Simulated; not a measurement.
## Molecular dynamics of BH3O

The input (input.yaml):

```yaml
crystal:
  periodic: [false, false, false]
  atoms:
    - { symbol: B, position_ang: [0.014587, -0.065446, -0.035921] }
    - { symbol: H, position_ang: [-0.074103, -0.120288, 1.161276] }
    - { symbol: H, position_ang: [1.033576, 0.220179, -0.593698] }
    - { symbol: O, position_ang: [-1.051816, -0.328552, -0.816872] }
    - { symbol: H, position_ang: [-1.843644, -0.552593, -0.321285] }
basis:
  gaussian: { orbitals: def2-TZVP }
hamiltonian:
  xc: pbe0
  dispersion: d4
md:
  timestep: 0.5
  n_steps: 150
  ensemble: nvt_langevin
  temperature: 400.0
  initial_velocities: maxwell_boltzmann
  seed: 980713
  friction: 1.0
```

Run as:

```bash
$ dft run input.yaml --threads 2 --pin off --max-ram 3072MiB --backend cpu --events-out ev --progress --plain --runs-dir out
```

It starts from a relaxed structure.

Output, in part (step lines, the closing report, with atoms numbered from 0):

```
md step     0: t =     0.00 fs  T =   320.0 K  F+E_penalty+E_count = -2770.86346956 eV  E_kin = 0.206816 eV  (23 SCF iters)
md step     1: t =     0.50 fs  T =   415.9 K  F+E_penalty+E_count = -2770.86116466 eV  E_kin = 0.268803 eV  (27 SCF iters)
md step     2: t =     1.00 fs  T =   422.2 K  F+E_penalty+E_count = -2770.85212135 eV  E_kin = 0.272874 eV  (27 SCF iters)
md step     3: t =     1.50 fs  T =   342.9 K  F+E_penalty+E_count = -2770.83337020 eV  E_kin = 0.221648 eV  (27 SCF iters)
md step     4: t =     2.00 fs  T =   249.0 K  F+E_penalty+E_count = -2770.82418751 eV  E_kin = 0.160943 eV  (28 SCF iters)
md step     5: t =     2.50 fs  T =   452.4 K  F+E_penalty+E_count = -2770.81984270 eV  E_kin = 0.292396 eV  (27 SCF iters)
[... lines left out ...]
Total energy: -2770.74242051 eV, -101.8229058772 hartree
Atom 0 at    -0.014760    -0.095530     0.052550 Å, force     0.021381     0.114087    -1.834022 eV/Å
Atom 1 at    -0.154491    -0.295183     1.222691 Å, force    -0.217500     0.044103     0.045184 eV/Å
Atom 2 at     1.000903     0.428692    -0.426407 Å, force    -0.621841    -0.519418     0.469019 eV/Å
Atom 3 at    -0.966455    -0.432841    -0.903335 Å, force     0.176698     0.605803     1.684717 eV/Å
Atom 4 at    -1.832182    -0.600161    -0.484730 Å, force     0.641262    -0.244575    -0.364898 eV/Å
Dipole moment:    -0.277811    -0.056387     0.208944 e Å
```

The steps, from the saved trajectory:

```tsv
time (fs)	T (K)	potential energy less start (eV)
0.0	320	0.000
2.5	452	0.044
5.0	182	0.129
7.5	328	0.151
10.0	670	0.083
12.5	452	0.090
15.0	392	0.089
17.5	515	0.138
20.0	537	0.145
22.5	278	0.237
25.0	408	0.288
27.5	426	0.328
30.0	273	0.306
32.5	656	0.284
35.0	426	0.185
37.5	474	0.235
40.0	370	0.401
42.5	263	0.413
45.0	263	0.307
47.5	706	0.287
50.0	396	0.191
52.5	380	0.231
55.0	526	0.255
57.5	247	0.212
60.0	564	0.176
62.5	246	0.167
65.0	303	0.211
67.5	601	0.167
70.0	452	0.149
72.5	347	0.112
75.0	344	0.121
```

The run went to its last step. A run of 0.075 ps of so small a system gives no equilibrium averages. The friction is so strong that the motion is overdamped, so the time scale means little.

The same pairs are bonded in the first frame and the last. Pairs count as bonded within 1.25 times the sum of covalent radii (0.12 Å more for H–H).

Last frame:

```xyz
5
Properties=species:S:1:pos:R:3
B -0.015 -0.096 0.053
H -0.154 -0.295 1.223
H 1.001 0.429 -0.426
O -0.967 -0.433 -0.903
H -1.832 -0.600 -0.485
```

Time of the run: 84 s on 2 threads of Arm Neoverse V1 (shared host), peak memory 0.11 GiB.
